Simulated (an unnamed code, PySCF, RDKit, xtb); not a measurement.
# Which structure has the formula C2FS+?, part 2 of 2

Task: start from the formula C2FS+ (charge +1), draw up candidate structures, narrow them down in stages, and characterise the one that lies lowest at 298.15 K.

xtb, the unnamed code and PySCF; isolated molecules. The steps go on from the part before.

**13. Frequencies after a tight-binding relaxation (GFN2-xTB)**

File start.xyz:

```xyz
4
c679t
C      0.000000     0.000000    -0.709520
C      0.000000     0.000000     0.542397
F      0.000000     0.000000    -1.937721
S      0.000000     0.000000     2.104844
```

The run is started by

```
$ xtb start.xyz --gfn 2 --ohess tight --chrg 1 --uhf 2
```

The log of the run, shortened:

```text
* xtb version 6.7.1
[...]
          :  # basis functions                  22          :
[...]
          :  # electrons                        20          :
[...]
          :  Hamiltonian                  GFN2-xTB          :
[...]
          :  net charge                          1          :
          :  unpaired electrons                  2          :
[...]
   *** convergence criteria satisfied after 10 iterations ***
[...]
   *** GEOMETRY OPTIMIZATION CONVERGED AFTER 5 ITERATIONS ***
[...]
   *** convergence criteria satisfied after 3 iterations ***
[...]
         ::                     SUMMARY                     ::
         :::::::::::::::::::::::::::::::::::::::::::::::::::::
         :: total energy             -11.620841227134 Eh    ::
         :: gradient norm              0.000500566467 Eh/a0 ::
         :: HOMO-LUMO gap              5.041581015754 eV    ::
         ::.................................................::
         :: SCC energy               -11.767387647726 Eh    ::
         :: -> isotropic ES            0.130570105831 Eh    ::
         :: -> anisotropic ES         -0.007511628282 Eh    ::
         :: -> anisotropic XC          0.002001636965 Eh    ::
         :: -> dispersion             -0.001726122959 Eh    ::
         :: repulsion energy           0.146546420593 Eh    ::
         :: add. restraining           0.000000000000 Eh    ::
         :: total charge               1.000000000000 e     ::
         :::::::::::::::::::::::::::::::::::::::::::::::::::::
[...]
        11        1.0000           -0.6373245             -17.3425 (HOMO)
        12                         -0.4520498             -12.3009 (LUMO)
[...]
     #   Z          covCN         q      C6AA      α(0)
     1   6 C        1.781     0.274    24.950     8.074
     2   6 C        1.957    -0.019    31.578     9.075
     3   9 F        0.785     0.079     8.716     3.487
     4  16 S        0.992     0.666   115.202    18.154
[...]
molecular dipole:
                 x           y           z       tot (Debye)
 q only:        0.000       0.000       2.002
   full:        0.000       0.000       1.866       4.743
molecular quadrupole (traceless):
[...]
          | TOTAL ENERGY              -11.620841227134 Eh   |
          | TOTAL ENTHALPY            -11.603646066490 Eh   |
          | TOTAL FREE ENERGY         -11.633821292712 Eh   |
          | GRADIENT NORM               0.000500257099 Eh/α |
[...]
```

**14. Electronic excitations (TD-PBE0/def2-SVPD)**

File calc.py:

```python
from pyscf import gto, dft, tdscf

molecule = gto.M(
    atom='''
C    0.000000   0.000000  -0.709520
C    0.000000   0.000000   0.542397
F    0.000000   0.000000  -1.937721
S    0.000000   0.000000   2.104844
''',
    basis='def2-svpd',
    verbose=3,
    max_memory=3100,
    spin=2,
    charge=1,
)

mf = dft.UKS(molecule)
mf.xc = 'pbe0'
mf = mf.density_fit(auxbasis='def2-universal-jkfit')
mf.max_cycle = 100
mf.grids.level = 2
mf.kernel()
if not mf.converged:
    mf = mf.newton().run(mf.mo_coeff, mf.mo_occ)

e_tot = mf.e_tot
print('E = %.10f Eh' % e_tot)

td = tdscf.TDA(mf)
td.nstates = 5
td.kernel()
td.analyze()
roots = td.e * 27.211386
osc = td.oscillator_strength()
print('state   eV      nm      f')
for i, (w, f) in enumerate(zip(roots, osc), 1):
    print('%3d %9.4f %8.1f %9.5f' % (i, w, 1239.842 / w, f))
```

The run is started by

```
$ OMP_NUM_THREADS=2 python calc.py
```

The log of the run:

```text
WARN: HOMO -0.233462901339666 >= LUMO -0.233462901339679

converged SCF energy = -573.211833865427  <S^2> = 2.044138  2S+1 = 3.0292824
E = -573.2118338654 Eh
Excitation energies (eV)
[3.47685385 3.47685561 3.65013992 4.76677883 6.10634836]

** Excitation energies and oscillator strengths **
state   eV      nm      f
  1    3.4769    356.6   0.00000
  2    3.4769    356.6   0.00000
  3    3.6501    339.7   0.00000
  4    4.7668    260.1   0.06748
  5    6.1063    203.0   0.00000
```

The roots found:

```csv
excited state,energy (eV),strength
1,3.477,0.0000
2,3.477,0.0000
3,3.650,0.0000
4,4.767,0.0675
5,6.106,0.0000
```

**15. One electron fewer at the same geometry (PBE0/def2-TZVPD)**

File input.yaml:

```yaml
crystal:
  periodic: [false, false, false]
  atoms:
    - {symbol: C, position_ang: [0.000000, 0.000000, -0.709520]}
    - {symbol: C, position_ang: [0.000000, 0.000000, 0.542397]}
    - {symbol: F, position_ang: [0.000000, 0.000000, -1.937721]}
    - {symbol: S, position_ang: [0.000000, 0.000000, 2.104844]}
basis:
  gaussian: {orbitals: def2-TZVPD}
total_charge: 2
magnetization: {spin_polarized: true, initial_magnetization: 1}
hamiltonian: {xc: pbe0}
```

The run is started by

```
$ dft run input.yaml --threads 2 --pin off --max-ram 4350MiB --events-out events.jsonl --progress --plain --runs-dir runs
```

The log of the run:

```text
Warning: RAYON_NUM_THREADS=2 ignored (pool sized by the plan → 2); use --threads N
[... 2 set-up lines as earlier in the session ...]
  parameter a = 0.25
  parameter kappa = 0.804
  parameter beta = 0.06672455060314922
  exchange = (1 - a)*pbe_x(kappa = kappa, mu = beta*pi^2/3) + a*exact_x
  correlation = pbe_c(beta = beta)
860 factors; their error is unknown
mean field evaluation 1: about -15562.2720 eV, gradient 7.6e1 eV
mean field evaluation 2: about -15189.2578 eV, gradient 2.6e2 eV
mean field evaluation 4: about -15578.9653 eV, gradient 5.2e1 eV
mean field evaluation 8: about -15589.6196 eV, gradient 4.7e-1 eV
mean field evaluation 16: about -15589.6723 eV, gradient 3.0e-2 eV
mean field evaluation 32: about -15589.6219 eV, gradient 5.6e-1 eV
mean field -15589.67244053 eV, -572.9098951301 hartree, gradient 2.7e-5 eV, S^2 0.791704; 2 other end points of the search recorded, 0 dependent functions left out
reference -15589.67246293 eV, -572.9098959532 hartree; 18, 17 occupied and 142, 143 virtual orbitals, 860 factors
Total energy: -15589.67246293 eV, -572.9098959532 hartree
```

It took 4.8 s on 2 threads of Intel Xeon 6975P-C (Granite Rapids), shared host.

Difference from the parent: 17.35 eV. Only this spin of the product was run; a higher spin can lie lower.

**16. One electron more at the same geometry (PBE0/def2-TZVPD)**

File input.yaml:

```yaml
crystal:
  periodic: [false, false, false]
  atoms:
    - symbol: C
      position_ang: [0.000000, 0.000000, -0.709520]
    - symbol: C
      position_ang: [0.000000, 0.000000, 0.542397]
    - symbol: F
      position_ang: [0.000000, 0.000000, -1.937721]
    - symbol: S
      position_ang: [0.000000, 0.000000, 2.104844]
basis:
  gaussian:
    orbitals: def2-TZVPD
magnetization:
  spin_polarized: true
  initial_magnetization: 1
hamiltonian:
  xc: pbe0
scf:
  lower_state_search: "off"
```

The run is started by

```
$ dft run input.yaml --threads 2 --pin off --max-ram 4350MiB --events-out events.jsonl --progress --plain --runs-dir runs
```

The log of the run, shortened:

```text
Warning: RAYON_NUM_THREADS=2 ignored (pool sized by the plan → 2); use --threads N
[... 2 set-up lines as earlier in the session ...]
[...]
860 factors; their error is unknown
[...]
mean field -15615.75406230 eV, -573.8683770511 hartree, gradient 6.3e-6 eV, S^2 0.767958; 0 other end points of the search recorded, 0 dependent functions left out
reference -15615.75410177 eV, -573.8683785016 hartree; 19, 18 occupied and 141, 142 virtual orbitals, 860 factors
Total energy: -15615.75410177 eV, -573.8683785016 hartree
Checks for a lower state left out: stability, starts, cluster_reference, orbital_swaps, neighbouring_geometries, increment
```

Wall time 1.5 s (2 threads of Intel Xeon 6975P-C (Granite Rapids), shared host).

Parent less the species with the added electron: 8.73 eV.

**17. The singlet at the same geometry (PBE0/def2-TZVPD)**

File input.yaml:

```yaml
crystal:
  periodic: [false, false, false]
  atoms:
    - {symbol: C, position_ang: [0.000000, 0.000000, -0.709520]}
    - {symbol: C, position_ang: [0.000000, 0.000000, 0.542397]}
    - {symbol: F, position_ang: [0.000000, 0.000000, -1.937721]}
    - {symbol: S, position_ang: [0.000000, 0.000000, 2.104844]}
basis:
  gaussian:
    orbitals: def2-TZVPD
total_charge: 1
hamiltonian:
  xc: pbe0
```

The run is started by

```
$ dft run input.yaml --threads 2 --pin off --max-ram 4350MiB --events-out events.jsonl --progress --plain --runs-dir runs
```

The log of the run, shortened:

```text
Warning: RAYON_NUM_THREADS=2 ignored (pool sized by the plan → 2); use --threads N
[... 7 set-up lines as earlier in the session ...]
860 factors; their error is unknown
mean field evaluation 1: about -15593.5723 eV, gradient 7.3e1 eV
mean field evaluation 2: about -15554.2405 eV, gradient 1.3e2 eV
mean field evaluation 4: about -15603.9786 eV, gradient 2.6e1 eV
mean field evaluation 8: about -15605.8897 eV, gradient 1.7e-1 eV
mean field evaluation 16: about -15605.9340 eV, gradient 2.5e-5 eV
mean field -15605.93401655 eV, -573.5074970262 hartree, gradient 2.5e-5 eV, S^2 0.000000; 0 other end points of the search recorded, 0 dependent functions left out
reference -15605.93404473 eV, -573.5074980619 hartree; 18, 18 occupied and 142, 142 virtual orbitals, 860 factors
Total energy: -15605.93404473 eV, -573.5074980619 hartree
```

Run time: 1.2 s. Hardware: 2 threads of Intel Xeon 6975P-C (Granite Rapids), shared host.

It lies 1.09 eV above the triplet.

**18. Stability of the SCF solution (PBE0/def2-SVP)**

File calc.py:

```python
from pyscf import gto, dft

mol = gto.M(
    atom='''
C    0.000000   0.000000  -0.709520
C    0.000000   0.000000   0.542397
F    0.000000   0.000000  -1.937721
S    0.000000   0.000000   2.104844
''',
    verbose=3,
    spin=2,
    charge=1,
    basis='def2-svp',
    max_memory=3100,
)

mf = dft.UKS(mol)
mf.xc = 'pbe0'
mf = mf.density_fit(auxbasis='def2-universal-jkfit')
mf.max_cycle = 100
mf.grids.level = 3
mf.kernel()
if not mf.converged:
    mf = mf.newton().run(mf.mo_coeff, mf.mo_occ)

e_final = mf.e_tot
print('E = %.10f Eh' % e_final)
mo_i, mo_e, stable_i, stable_e = mf.stability(internal=True, external=True, return_status=True)
print('stable: internal', stable_i, 'external', stable_e)
```

The run is started by

```
$ OMP_NUM_THREADS=2 python calc.py
```

The log of the run:

```text
WARN: HOMO -0.232468286483711 >= LUMO -0.232468286483712

converged SCF energy = -573.202169874982  <S^2> = 2.0420168  2S+1 = 3.0278817
E = -573.2021698750 Eh
<class 'pyscf.df.df_jk.DFUKS'> wavefunction is stable in the internal stability analysis
<class 'pyscf.df.df_jk.DFUKS'> wavefunction is stable in the real -> complex stability analysis
<class 'pyscf.df.df_jk.DFUKS'> wavefunction has an UHF/UKS -> GHF/GKS instability
stable: internal True external False
```

The stability test raises a flag; for an open shell a flag towards a general spinor solution can be the free rotation of the spin.

**19. Outcome**

This closing draws on all 2 parts.

```
                                                      quantity                                                                  value
                                        lowest structure found                                                F[C+]=C=S, triplet, C∞v
                                                 next finalist                          F[C+]=C=S, singlet, 10.9 kcal/mol higher in G
                     share at equilibrium, among the finalists                                                                100.0 %
                                                        funnel  9 starts, 3 minima at GFN2-xTB, 6 screening runs, 3 relaxed, 3 ranked
harmonic wavenumbers, lowest and highest (r2SCAN-D4/def2-TZVP)                                                      202 and 2151 cm⁻¹
                           rotational constants, same geometry                                                           0.07951 cm⁻¹
          HOMO energy (highest over α and β) (PBE0/def2-TZVPD)                                                              -14.77 eV
           LUMO energy (lowest over α and β) (PBE0/def2-TZVPD)                                                              -11.06 eV
                         lowest excitation (TD-PBE0/def2-SVPD)                                                    3.48 eV (f = 0.000)
  vertical ionisation energy (to the doublet ion of charge +2)                                                               17.35 eV
                vertical recombination energy (electron added)                                                                8.73 eV
                                 vertical singlet less triplet                                                               +1.09 eV
```

In words: `F[C+]=C=S` comes out lowest. Among the finalists first place is clear (10.9 kcal/mol); structures outside the list aren't covered. r2SCAN-D4/def2-SVP, r2SCAN-D4/def2-TZVP, HF/def2-TZVPP and MP2/def2-TZVPP already put its bonding pattern lowest among the structures in one piece. A large T1 diagnostic among the finalists warns that one reference determinant may not suffice. It concerns: the finalist F[C+]=C=S (singlet). The closed-shell singlet of the same pattern is poorly described by one determinant, so the gap to it is too large. The stability test raises a flag; for an open shell a flag towards a general spinor solution can be the free rotation of the spin. The search is not exhaustive (a finite list of starts, one conformer a finalist), so a lower isomer can't be ruled out.
